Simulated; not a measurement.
**What a trial cell of HfCl2 relaxes into**

All numbers below come from an electronic-structure code, DFT PBE, scalar-relativistic, plane waves, PAW. Cutoff 420 eV, Γ-centred k mesh, Gaussian smearing, no spin polarisation in the final step.

The start puts HfCl2 on the cubic Laves (C15) structure type (Fd-3m, No. 227), with Hf in place of Mg, Cl in place of Cu, at a guessed volume.

```
Hf Cl
1.0
     0.00000    4.15983    4.15983
     4.15983    0.00000    4.15983
     4.15983    4.15983    0.00000
Hf Cl
2 4
Direct
  0.00000 0.00000 0.00000
  0.25000 0.25000 0.25000
  0.62500 0.62500 0.62500
  0.12500 0.62500 0.62500
  0.62500 0.62500 0.12500
  0.62500 0.12500 0.62500
```

Cell and atoms relax at zero pressure; the relaxation can't lower the symmetry of the start. After a coarse first stage the cell is made exact in the group found at 0.06 Å.

Energies over the elements count from the elements' standard structures at the same level (Cl₂ as a molecule), with no empirical corrections.

Question: What does it relax into?

Answer: It keeps Fd-3m (No. 227). The result has the cubic Laves (C15) structure. Conventional cell: a = 7.998 Å. Hf has 12 Cl at 3.32 Å and 4 Hf at 3.46 Å; Cl has 6 Cl at 2.83 Å and 6 Hf at 3.32 Å.

```xyz
6
Lattice="0.0000 3.9991 3.9991 3.9991 0.0000 3.9991 3.9991 3.9991 0.0000" Properties=species:S:1:pos:R:3 pbc="T T T"
Hf    0.0000    0.0000    0.0000
Hf    1.9996    1.9996    1.9996
Cl    4.9989    4.9989    4.9989
Cl    4.9989    2.9993    2.9993
Cl    2.9993    2.9993    4.9989
Cl    2.9993    4.9989    2.9993
```

Question: What are its volume, energy, density and gap?

Answer: The volume per atom is 21.32 Å³, the density is 6.47 g/cm³ and the energy over the elements is 0.51 eV/atom. The gap on the 8×8×8 mesh is 0 eV (a metal).

The final run used a 8×8×8 mesh on its 6-atom cell and 0.10 eV smearing. For metals, differences of a few meV/atom aren't resolved. Spin–orbit coupling is left out. A structure relaxed within its symmetry needn't be a true minimum.

Cost: 3 runs of about 1.1 core-minutes in all, on Intel Xeon Platinum 8259CL (Skylake/Cascade Lake) (shared hosts).